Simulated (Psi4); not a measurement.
# BH3Cl− (SMILES [H][B-]([H])([H])Cl): MP2/pcseg-2 (density fitting for correlation)

Aim: the vertical ionisation energy of BH3Cl− at MP2/pcseg-2 (density fitting for correlation), from 2 runs. 

Program for the calculation: Psi4 1.11.

2 further runs of the same task are left out: 2 set aside as unsound or not needed.

### Step 1. The structure to begin with

BH3Cl− has 5 atoms, charge -1, and is taken as a singlet. As SMILES, `[H][B-]([H])([H])Cl`. Geometry: relaxed at GFN2-xTB.

Bond lengths: B1–Cl2 1.875 Å, B1–H3 1.207 Å, B1–H4 1.208 Å, B1–H5 1.207 Å. Angles: Cl2–B1–H3 106.7°, Cl2–B1–H4 106.7°, Cl2–B1–H5 106.7°, H3–B1–H4 112.1°, H3–B1–H5 112.2°, H4–B1–H5 112.1°.

### Step 2. The energy at MP2/pcseg-2 (density fitting for correlation)

The input, job.inp:

```
memory 1600 MB

molecule {
  -1 1
  B
  Cl 1 r2
  H 1 r3 2 a3
  H 1 r4 3 a4 2 d4
  H 1 r5 3 a5 4 d5

  r2 = 1.874537
  r3 = 1.207075
  a3 = 106.66473
  r4 = 1.208179
  a4 = 112.08203
  d4 = 116.40969
  r5 = 1.206801
  a5 = 112.15052
  d5 = 127.13969
  units angstrom
}

set globals {
  basis       pcseg-2
  scf_type    direct
  freeze_core true
  mp2_type    df
}

energy_value = energy("mp2")
```

On the command line:

```sh
$ psi4 -i job.inp -o job.out -n 1
```

job.out:

```text
[...]
  Running in c1 symmetry.
[...]
  Nuclear repulsion =   42.139727934941362
[...]
  Multiplicity = 1
[...]
  Nalpha       = 13
  Nbeta        = 13
[...]
    Number of basis functions: 106
[...]
   @DF-RHF iter   1:  -485.93071954517336   -5.82708e-01   2.81918e-03 DIIS/ADIIS
[...]
   @RHF iter  15:  -485.99432047579467   -4.32010e-12   2.87307e-09 DIIS
[...]
    Orbital Energies [Eh]
    ---------------------
    Doubly Occupied:
       1A   -104.527082     2A    -10.291136     3A     -7.759620
       4A     -7.758915     5A     -7.758915     6A     -7.345734
       7A     -0.843058     8A     -0.474662     9A     -0.282094
      10A     -0.281909    11A     -0.258432    12A     -0.182841
      13A     -0.182707
[...]
  @RHF Final Energy:  -485.99432047579467
   => Energetics <=
    Nuclear Repulsion Energy =             42.1397279349413623
    One-Electron Energy =                -760.3738890823815382
    Two-Electron Energy =                 232.2398406716455668
    Total Energy =                       -485.9943204757946660
[...]
 Multipole Moments:
 ------------------------------------------------------------------------------------
     Multipole            Electronic (a.u.)      Nuclear  (a.u.)        Total (a.u.)
 ------------------------------------------------------------------------------------
 L = 1.  Multiply by 2.5417464519 to convert [e a0] to [Debye]
 Dipole X            :          0.0033960           -0.0018228            0.0015732
 Dipole Y            :          0.0006061           -0.0002018            0.0004043
 Dipole Z            :          5.0462314           -3.9321733            1.1140581
 Magnitude           :                                                    1.1140593
[...]
```

Run time: 7.2 s. Hardware: 1 thread of Intel Xeon Platinum 8375C at 2.90GHz (Ice Lake), shared host; peak memory 0.23 GiB.

### Step 3. Doublet neutral BH3Cl at the same level

The input, input.dat:

```
memory 1600 MB

molecule {
  0 2
  B
  Cl 1 1.874537
  H 1 1.207075 2 106.66473
  H 1 1.208179 3 112.08203 2 116.40969
  H 1 1.206801 3 112.15052 4 127.13969
}

set {
  basis pcseg-2
  reference uhf
  scf_type direct
  freeze_core true
  mp2_type df
}

energy("mp2")
```

On the command line:

```sh
$ psi4 input.dat output.dat -n 1
```

output.dat:

```text
[...]
  Running in c1 symmetry.
[...]
  Nuclear repulsion =   42.139727934941362
[...]
  Multiplicity = 2
[...]
  Nalpha       = 13
  Nbeta        = 12
[...]
    Number of basis functions: 106
[...]
   @DF-UHF iter   1:  -485.81286052539315   -4.64849e-01   1.93934e-03 DIIS/ADIIS
[...]
   @UHF iter  54:  -485.85454639524340   -5.62750e-12   5.67876e-09 DIIS
[...]
   @S^2 Observed:                7.659002909E-01
[...]
    Orbital Energies [Eh]
    ---------------------
    Alpha Occupied:
       1A   -104.899955     2A    -10.659651     3A     -8.145233
       4A     -8.123457     5A     -8.122653     6A     -7.576151
       7A     -1.209037     8A     -0.737764     9A     -0.637155
      10A     -0.576270    11A     -0.553260    12A     -0.471216
      13A     -0.442568
    Alpha Virtual:
      14A      0.127746    15A      0.146425    16A      0.149078
      17A      0.161596    18A      0.225468    19A      0.230866
      20A      0.251359    21A      0.267639    22A      0.376432
      23A      0.393743    24A      0.420094    25A      0.483627
[...]
  @UHF Final Energy:  -485.85454639524340
   => Energetics <=
    Nuclear Repulsion Energy =             42.1397279349413623
    One-Electron Energy =                -752.5849384171953034
    Two-Electron Energy =                 224.5906640870105662
    Total Energy =                       -485.8545463952434034
  UHF NO Occupations:
  HONO-2 :   11  A 1.9966538
  HONO-1 :   12  A 1.9962803
[...]
 Multipole Moments:
 ------------------------------------------------------------------------------------
     Multipole            Electronic (a.u.)      Nuclear  (a.u.)        Total (a.u.)
 ------------------------------------------------------------------------------------
 L = 1.  Multiply by 2.5417464519 to convert [e a0] to [Debye]
 Dipole X            :         -0.0823349           -0.0018228           -0.0841577
 Dipole Y            :         -0.0398714           -0.0002018           -0.0400732
 Dipole Z            :          4.8663309           -3.9321733            0.9341576
 Magnitude           :                                                    0.9387964
[...]
```

Wall time 8.7 s (1 thread of Intel Xeon Platinum 8375C at 2.90GHz (Ice Lake), shared host); peak memory 0.23 GiB.

### Step 4. What came out

Level: MP2/pcseg-2 (density fitting for correlation), 6 core orbitals frozen.

| quantity | value |
| --- | --- |
| singlet BH3Cl−: total energy | -486.31980 Eh |
| singlet BH3Cl−: HOMO energy (Hartree–Fock orbitals) | -4.97 eV |
| singlet BH3Cl−: LUMO energy (Hartree–Fock orbitals) | 8.36 eV |
| singlet BH3Cl−: HOMO–LUMO gap (to an unbound level, set by the basis) | 13.33 eV |
| singlet BH3Cl−: correlation energy (6 core orbitals frozen) | -325.5 mEh |
| doublet neutral BH3Cl: total energy | -486.15067 Eh |
| doublet neutral BH3Cl: HOMO energy (Hartree–Fock orbitals) (highest over α and β) | -11.69 eV |
| doublet neutral BH3Cl: LUMO energy (Hartree–Fock orbitals) (lowest over α and β) | -2.55 eV |
| doublet neutral BH3Cl: correlation energy (6 core orbitals frozen) | -296.1 mEh |
| doublet neutral BH3Cl: ⟨S²⟩ of the reference determinant | 0.766 |
| vertical detachment energy (to the doublet neutral) | 4.602 eV |

In words: Removing an electron at fixed nuclei costs 4.60 eV (444 kJ/mol).
